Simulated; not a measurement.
The pair A = H2O (SMILES O) (first 3 atoms), B = CH5N (SMILES CN); geometry from B3LYP-D3(BJ)/def2-TZVP.
(charge 0, multiplicity 1):
```xyz
10

O      0.0363     0.4871     0.4608
H     -0.3013     0.5275     1.3802
H     -0.5208    -0.1525     0.0081
C      0.3512    -0.3833     3.8232
N     -0.5836     0.6038     3.2717
H      1.3349    -0.2235     3.3823
H      0.0244    -1.3830     3.5359
H      0.4481    -0.3528     4.9143
H     -0.3037     1.5452     3.5220
H     -1.5180     0.4652     3.6374
```

Frozen-core correlation. MP2 and its Hartree–Fock in aug-cc-pVTZ are density fitted.

Codes used: unnamed code (Gaussian basis) for Hartree–Fock, density functionals and correlated methods. Each number belongs to the level named beside it.

The counterpoise-corrected interaction energy is E(AB) − E(A in the pair's basis) − E(B in the pair's basis). Total energies (hartree):

| level | AB | A in the pair's basis | B in the pair's basis |
|---|---|---|---|
| HF/aug-cc-pVDZ | -171.2788525 | -76.0403734 | -95.2311480 |
| MP2/aug-cc-pVDZ | -171.8466805 | -76.2614164 | -95.5746584 |
| HF/aug-cc-pVTZ | -171.3220854 | -76.0593023 | -95.2554757 |
| MP2/aug-cc-pVTZ | -172.0080005 | -76.3290181 | -95.6675214 |
| CCSD(T)/aug-cc-pVDZ | -171.8994470 | -76.2744942 | -95.6147368 |

### Question
Work out the counterpoise-corrected interaction energy at the basis-set limit: extrapolate the MP2 correlation part as X⁻³, take Hartree–Fock from the larger set, and add the CCSD(T) − MP2 difference of aug-cc-pVDZ.

### Answer

1. Differences (1 hartree = 627.509 kcal/mol): HF/aug-cc-pVDZ -4.600; MP2/aug-cc-pVDZ -6.655; HF/aug-cc-pVTZ -4.585; MP2/aug-cc-pVTZ -7.192; CCSD(T)/aug-cc-pVDZ -6.411.
2. Correlation parts, MP2 less HF: -2.055 in aug-cc-pVDZ (X = 2), -2.606 in aug-cc-pVTZ (X = 3).
3. Limit (3³·(-2.606) − 2³·(-2.055))/(3³ − 2³) = -2.839; with HF/aug-cc-pVTZ it gives -7.424.
4. CCSD(T) less MP2 in aug-cc-pVDZ: 0.245.
Result: -7.18 kcal/mol, against -6.66 at MP2/aug-cc-pVDZ. It is an estimate of this method's limit, not of the exact value.

The program is a quantum-chemistry and plane-wave code.
